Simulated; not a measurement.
Input (B3LYP-D3(BJ)/def2-TZVP):

Input:
```yaml
crystal:
  periodic: [false, false, false]
  atoms:
    - {symbol: C, position_ang: [-0.50076219, -0.28146886, 0.18228277]}
    - {symbol: N, position_ang: [0.63541505, 0.21282904, -0.13431407]}
    - {symbol: H, position_ang: [-1.44333219, 0.19900991, -0.15349818]}
basis:
  gaussian:
    orbitals: def2-TZVP
hamiltonian:
  xc: b3lyp
  dispersion: d3bj
magnetization: {spin_polarized: true, initial_magnetization: 2}
phonons: {temperatures: {t_min: 298.15, t_max: 298.15, t_step: 100}}
```

Output:

```
WARN dft: RAYON_NUM_THREADS=1 ignored (pool sized by the plan → 1); use --threads N
Functional definition: B3LYP
integrals: 0.01 GiB planned
379 factors; their error is unknown
mean field: 0.14 GiB planned
mean field evaluation 1: about -2536.8691 eV, gradient 2.0e1 eV
mean field evaluation 2: about -2535.5508 eV, gradient 2.6e1 eV
mean field evaluation 4: about -2538.6082 eV, gradient 1.0e0 eV
mean field evaluation 8: about -2538.6205 eV, gradient 6.5e-2 eV
mean field evaluation 16: about -2538.6205 eV, gradient 3.4e-4 eV
mean field -2538.62050029 eV, -93.2925826470 hartree, gradient 1.7e-5 eV, S^2 2.003583; 1 other end points of the search recorded, 0 dependent functions left out
the calculation of the forces begins
reference -2538.62067418 eV, -93.2925890372 hartree; 8, 6 occupied and 60, 62 virtual orbitals, 379 factors
these checks for a lower state are left out or cut short: stability, starts, cluster_reference, orbital_swaps, neighbouring_geometries, increment
integrals: 0.01 GiB planned
379 factors; their error is unknown
mean field: 0.14 GiB planned
mean field evaluation 32: about -2538.6204 eV, gradient 1.0e-4 eV
mean field -2538.62040501 eV, -93.2925791455 hartree, gradient 2.7e-6 eV, S^2 2.003575; 0 other end points of the search recorded, 0 dependent functions left out
the calculation of the forces begins
reference -2538.62057891 eV, -93.2925855360 hartree; 8, 6 occupied and 60, 62 virtual orbitals, 379 factors
these checks for a lower state are left out or cut short: stability, starts, cluster_reference, orbital_swaps, neighbouring_geometries, increment
integrals: 0.01 GiB planned
379 factors; their error is unknown
mean field: 0.14 GiB planned
mean field -2538.62040544 eV, -93.2925791612 hartree, gradient 2.9e-6 eV, S^2 2.003591; 0 other end points of the search recorded, 0 dependent functions left out
the calculation of the forces begins
reference -2538.62057931 eV, -93.2925855510 hartree; 8, 6 occupied and 60, 62 virtual orbitals, 379 factors
these checks for a lower state are left out or cut short: stability, starts, cluster_reference, orbital_swaps, neighbouring_geometries, increment
integrals: 0.01 GiB planned
379 factors; their error is unknown
mean field: 0.14 GiB planned
mean field -2538.62039821 eV, -93.2925788955 hartree, gradient 2.8e-6 eV, S^2 2.003587; 0 other end points of the search recorded, 0 dependent functions left out
the calculation of the forces begins
reference -2538.62057217 eV, -93.2925852885 hartree; 8, 6 occupied and 60, 62 virtual orbitals, 379 factors
these checks for a lower state are left out or cut short: stability, starts, cluster_reference, orbital_swaps, neighbouring_geometries, increment
integrals: 0.01 GiB planned
379 factors; their error is unknown
mean field: 0.14 GiB planned
mean field -2538.62039959 eV, -93.2925789462 hartree, gradient 2.8e-6 eV, S^2 2.003579; 0 other end points of the search recorded, 0 dependent functions left out
the calculation of the forces begins
reference -2538.62057340 eV, -93.2925853335 hartree; 8, 6 occupied and 60, 62 virtual orbitals, 379 factors
these checks for a lower state are left out or cut short: stability, starts, cluster_reference, orbital_swaps, neighbouring_geometries, increment
integrals: 0.01 GiB planned
379 factors; their error is unknown
mean field: 0.14 GiB planned
mean field evaluation 64: about -2538.6205 eV, gradient 1.0e-4 eV
mean field -2538.62045221 eV, -93.2925808800 hartree, gradient 2.8e-6 eV, S^2 2.003585; 0 other end points of the search recorded, 0 dependent functions left out
the calculation of the forces begins
reference -2538.62062606 eV, -93.2925872688 hartree; 8, 6 occupied and 60, 62 virtual orbitals, 379 factors
these checks for a lower state are left out or cut short: stability, starts, cluster_reference, orbital_swaps, neighbouring_geometries, increment
integrals: 0.01 GiB planned
379 factors; their error is unknown
mean field: 0.14 GiB planned
mean field -2538.62045152 eV, -93.2925808546 hartree, gradient 2.7e-6 eV, S^2 2.003581; 0 other end points of the search recorded, 0 dependent functions left out
the calculation of the forces begins
reference -2538.62062544 eV, -93.2925872460 hartree; 8, 6 occupied and 60, 62 virtual orbitals, 379 factors
these checks for a lower state are left out or cut short: stability, starts, cluster_reference, orbital_swaps, neighbouring_geometries, increment
integrals: 0.01 GiB planned
379 factors; their error is unknown
mean field: 0.14 GiB planned
mean field -2538.62042591 eV, -93.2925799136 hartree, gradient 2.8e-6 eV, S^2 2.003583; 0 other end points of the search recorded, 0 dependent functions left out
the calculation of the forces begins
reference -2538.62059979 eV, -93.2925863033 hartree; 8, 6 occupied and 60, 62 virtual orbitals, 379 factors
these checks for a lower state are left out or cut short: stability, starts, cluster_reference, orbital_swaps, neighbouring_geometries, increment
integrals: 0.01 GiB planned
379 factors; their error is unknown
mean field: 0.14 GiB planned
mean field -2538.62042012 eV, -93.2925797006 hartree, gradient 2.8e-6 eV, S^2 2.003583; 0 other end points of the search recorded, 0 dependent functions left out
the calculation of the forces begins
reference -2538.62059402 eV, -93.2925860913 hartree; 8, 6 occupied and 60, 62 virtual orbitals, 379 factors
these checks for a lower state are left out or cut short: stability, starts, cluster_reference, orbital_swaps, neighbouring_geometries, increment
integrals: 0.01 GiB planned
379 factors; their error is unknown
mean field: 0.14 GiB planned
mean field evaluation 96: about -2538.6205 eV, gradient 1.0e-4 eV
mean field -2538.62047095 eV, -93.2925815685 hartree, gradient 2.8e-6 eV, S^2 2.003589; 0 other end points of the search recorded, 0 dependent functions left out
the calculation of the forces begins
reference -2538.62064486 eV, -93.2925879597 hartree; 8, 6 occupied and 60, 62 virtual orbitals, 379 factors
these checks for a lower state are left out or cut short: stability, starts, cluster_reference, orbital_swaps, neighbouring_geometries, increment
integrals: 0.01 GiB planned
379 factors; their error is unknown
mean field: 0.14 GiB planned
mean field -2538.62047125 eV, -93.2925815798 hartree, gradient 2.7e-6 eV, S^2 2.003577; 0 other end points of the search recorded, 0 dependent functions left out
the calculation of the forces begins
reference -2538.62064511 eV, -93.2925879690 hartree; 8, 6 occupied and 60, 62 virtual orbitals, 379 factors
these checks for a lower state are left out or cut short: stability, starts, cluster_reference, orbital_swaps, neighbouring_geometries, increment
integrals: 0.01 GiB planned
379 factors; their error is unknown
mean field: 0.14 GiB planned
mean field -2538.62046424 eV, -93.2925813222 hartree, gradient 2.8e-6 eV, S^2 2.003579; 0 other end points of the search recorded, 0 dependent functions left out
the calculation of the forces begins
reference -2538.62063806 eV, -93.2925877100 hartree; 8, 6 occupied and 60, 62 virtual orbitals, 379 factors
these checks for a lower state are left out or cut short: stability, starts, cluster_reference, orbital_swaps, neighbouring_geometries, increment
integrals: 0.01 GiB planned
379 factors; their error is unknown
mean field: 0.14 GiB planned
mean field -2538.62046853 eV, -93.2925814798 hartree, gradient 2.8e-6 eV, S^2 2.003587; 0 other end points of the search recorded, 0 dependent functions left out
the calculation of the forces begins
reference -2538.62064248 eV, -93.2925878723 hartree; 8, 6 occupied and 60, 62 virtual orbitals, 379 factors
Total energy: -2538.66049975 eV, -93.2940525998 hartree
Atom 0 at    -0.500762    -0.281469     0.182283 Å, force     0.000115    -0.000199     0.000135 eV/Å
Atom 1 at     0.635415     0.212829    -0.134314 Å, force     0.000112     0.000064    -0.000042 eV/Å
Atom 2 at    -1.443332     0.199010    -0.153498 Å, force    -0.000227     0.000135    -0.000094 eV/Å
Dipole moment:    -0.346617    -0.074532     0.045337 e Å
Vibrations: 1018.34 1641.35 2839.59 cm⁻¹, zero-point energy 0.340912 eV
```
